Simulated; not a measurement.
Reaction: C2H4Cl2 (1,1-dichloroethane, SMILES CC(Cl)Cl) → CH3 (SMILES [CH3], doublet) + CHCl2 (SMILES Cl[CH]Cl, doublet) (the C-C bond breaks)
Each species at its own B3LYP-D3(BJ)/def2-TZVP minimum.

Quantity: bond dissociation energy (electronic), in kJ/mol. Radicals and triplets start from unrestricted determinants; spin-orbit coupling is neglected. CBS(X,Y): correlation extrapolated as X^-3, Hartree-Fock from the larger set. A bracket is a step between two methods taken in the basis named. The functionals are non-relativistic, so their misses hold any scalar relativity. '+ core + X2C': CCSD(T) terms for core correlation (cc-pwCVTZ, 1s frozen past Ne) and scalar relativity (cc-pVTZ-DK).

CCSD(T)/CBS(cc-pV(T+d)Z,cc-pV(Q+d)Z) + [CCSDT(Q) - CCSD(T)]/cc-pV(D+d)Z + core + X2C gives 396.1 kJ/mol.

Q: What does PBE/def2-TZVPD give here, and how do the other levels compare?

A: PBE gives 373.0 kJ/mol, 23.1 kJ/mol below it. Differences of the others: r2SCAN/def2-TZVPD -41.9; B3LYP/def2-TZVPD -38.8; wB97M-V/def2-TZVPD -1.5; CCSD(T)/CBS(cc-pV(T+d)Z,cc-pV(Q+d)Z) + core + X2C 0.7 kJ/mol. Nearer than PBE: wB97M-V/def2-TZVPD, CCSD(T)/CBS(cc-pV(T+d)Z,cc-pV(Q+d)Z) + core + X2C.
